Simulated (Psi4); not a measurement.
# SiHClF (SMILES F[SiH]Cl): UPBE/6-311+G(d,p) (sweep point 3)

Aim: the vertical doublet–quartet gap of SiHClF at UPBE/6-311+G** (sweep point 3), from 2 runs. 

Program for the calculation: Psi4 1.11.

4 further runs of the same task are left out: 4 set aside as unsound or not needed.

### 1 The system as given

SiHClF: 4 atoms, total charge 0, spin state doublet. SMILES: `F[SiH]Cl`. The shape is that of a GFN2-xTB optimisation.

Bond lengths: F1–Si2 1.620 Å, Si2–Cl3 2.009 Å, Si2–H4 1.445 Å. Angles: F1–Si2–Cl3 105.9°, F1–Si2–H4 102.9°, Cl3–Si2–H4 115.7°.

### 2 A single-point energy at UPBE/6-311+G(d,p) (sweep point 3)

Input file job.inp:

```
memory 1.6 GB

molecule {
  0 2
  F     -0.992950    -0.342310     1.062500
  Si    -0.204890    -0.223210    -0.347440
  Cl     1.732630    -0.546640     0.075470
  H     -0.534790     1.112160    -0.790530
  symmetry c1
}

set basis 6-311+G**
set reference uks
set puream true
set scf_type pk
set dft_radial_points 35
set dft_spherical_points 110
set maxiter 150

E, wfn = energy("pbe", return_wfn=True)
print_variables()
```

On the command line:

```
$ psi4 -i job.inp -o job.out -n 1
```

job.out:

```text
[...]
  Running in c1 symmetry.
[...]
  Nuclear repulsion =  141.879665378919924
[...]
  Multiplicity = 2
[...]
  Nalpha       = 21
  Nbeta        = 20
[...]
    Number of basis functions: 88
[...]
   @UKS iter   1:  -849.69558016809708   -1.16493e-01   6.51919e-03 ADIIS/DIIS
[...]
   @UKS iter   9:  -849.79779604050088   -1.61688e-08   8.31368e-07 DIIS
[...]
   @S^2 Observed:                7.513447439E-01
[...]
    Orbital Energies [Eh]
    ---------------------
    Alpha Occupied:
       1A   -100.712034     2A    -65.473048     3A    -24.259116
       4A     -9.206787     5A     -7.030478     6A     -7.023631
       7A     -7.023229     8A     -5.128749     9A     -3.541076
      10A     -3.540475    11A     -3.536943    12A     -1.102407
      13A     -0.789316    14A     -0.516231    15A     -0.424266
      16A     -0.416069    17A     -0.398286    18A     -0.353560
      19A     -0.327930    20A     -0.318409    21A     -0.209515
    Alpha Virtual:
      22A     -0.048157    23A     -0.029086    24A     -0.006879
      25A      0.023871    26A      0.038784    27A      0.047897
[...]
  @UKS Final Energy:  -849.79779604050088
   => Energetics <=
    Nuclear Repulsion Energy =            141.8796653789199240
    One-Electron Energy =               -1458.7466941469165249
    Two-Electron Energy =                 526.6676467445106482
    DFT Exchange-Correlation Energy =     -59.5984140170150098
    Empirical Dispersion Energy =           0.0000000000000000
    VV10 Nonlocal Energy =                  0.0000000000000000
    Total Energy =                       -849.7977960405008844
[...]
 Multipole Moments:
 ------------------------------------------------------------------------------------
     Multipole            Electronic (a.u.)      Nuclear  (a.u.)        Total (a.u.)
 ------------------------------------------------------------------------------------
 L = 1.  Multiply by 2.5417464519 to convert [e a0] to [Debye]
 Dipole X            :          0.7353062           -0.7707794           -0.0354732
 Dipole Y            :         -1.3426245            1.5277147            0.1850902
 Dipole Z            :          1.0938316           -1.6866096           -0.5927779
 Magnitude           :                                                    0.6220148
[...]
```

Wall time 2.3 s (1 thread of Intel Xeon 6975P-C (Granite Rapids), shared host); peak memory 0.34 GiB.

### 3 The quartet, same level

Input file job.inp:

```
memory 1.6 GB

molecule mol {
  0 4
  F     -0.992950    -0.342310     1.062500
  Si    -0.204890    -0.223210    -0.347440
  Cl     1.732630    -0.546640     0.075470
  H     -0.534790     1.112160    -0.790530
  symmetry c1
}

set globals {
  basis 6-311+G**
  reference uks
  puream true
  scf_type pk
  dft_radial_points 35
  dft_spherical_points 110
  maxiter 150
}

result, w = energy('pbe', return_wfn=True)
```

On the command line:

```
$ psi4 job.inp job.out -n 1
```

job.out:

```text
[...]
  Running in c1 symmetry.
[...]
  Nuclear repulsion =  141.879665378919924
[...]
  Multiplicity = 4
[...]
  Nalpha       = 22
  Nbeta        = 19
[...]
    Number of basis functions: 88
[...]
   @UKS iter   1:  -849.31470526355872    2.64382e-01   7.41001e-03 ADIIS/DIIS
[...]
   @UKS iter  14:  -849.52044324486360   -4.81259e-08   9.94938e-07 DIIS
[...]
   @S^2 Observed:                3.752635514E+00
[...]
    Orbital Energies [Eh]
    ---------------------
    Alpha Occupied:
       1A   -100.788992     2A    -65.472410     3A    -24.284028
       4A     -9.282120     5A     -7.109419     6A     -7.100960
       7A     -7.095624     8A     -5.129460     9A     -3.542291
      10A     -3.540623    11A     -3.538185    12A     -1.124915
      13A     -0.857336    14A     -0.551747    15A     -0.461764
      16A     -0.454462    17A     -0.418628    18A     -0.399362
      19A     -0.391286    20A     -0.374431    21A     -0.219665
      22A     -0.072783
    Alpha Virtual:
      23A     -0.052525    24A     -0.022106    25A      0.010869
[...]
  @UKS Final Energy:  -849.52044324486360
   => Energetics <=
    Nuclear Repulsion Energy =            141.8796653789199240
    One-Electron Energy =               -1457.1298231007713184
    Two-Electron Energy =                 525.2580063670272921
    DFT Exchange-Correlation Energy =     -59.5282918900395543
    Empirical Dispersion Energy =           0.0000000000000000
    VV10 Nonlocal Energy =                  0.0000000000000000
    Total Energy =                       -849.5204432448635998
[...]
 Multipole Moments:
 ------------------------------------------------------------------------------------
     Multipole            Electronic (a.u.)      Nuclear  (a.u.)        Total (a.u.)
 ------------------------------------------------------------------------------------
 L = 1.  Multiply by 2.5417464519 to convert [e a0] to [Debye]
 Dipole X            :          1.7052769           -0.7707794            0.9344975
 Dipole Y            :         -1.3345224            1.5277147            0.1931923
 Dipole Z            :          1.7846343           -1.6866096            0.0980247
 Magnitude           :                                                    0.9592798
[...]
```

Run time: 2.7 s. Hardware: 1 thread of Intel Xeon 6975P-C (Granite Rapids), shared host; peak memory 0.34 GiB.

### 4 Results

At UPBE/6-311+G** (sweep point 3):

| quantity | value |
| --- | --- |
| doublet: total energy | -849.79780 Eh |
| doublet: dipole moment | 1.58 D |
| doublet: HOMO energy (highest over α and β) | -5.70 eV |
| doublet: LUMO energy (lowest over α and β) | -3.97 eV |
| doublet: ⟨S²⟩ | 0.751 |
| quartet: total energy | -849.52044 Eh |
| quartet: dipole moment | 2.44 D |
| quartet: HOMO energy (highest over α and β) | -1.98 eV |
| quartet: ⟨S²⟩ | 3.753 |
| vertical energy of the quartet above the doublet | 7.547 eV |

In words: At this shape the quartet lies 7.55 eV (728 kJ/mol) above the doublet.
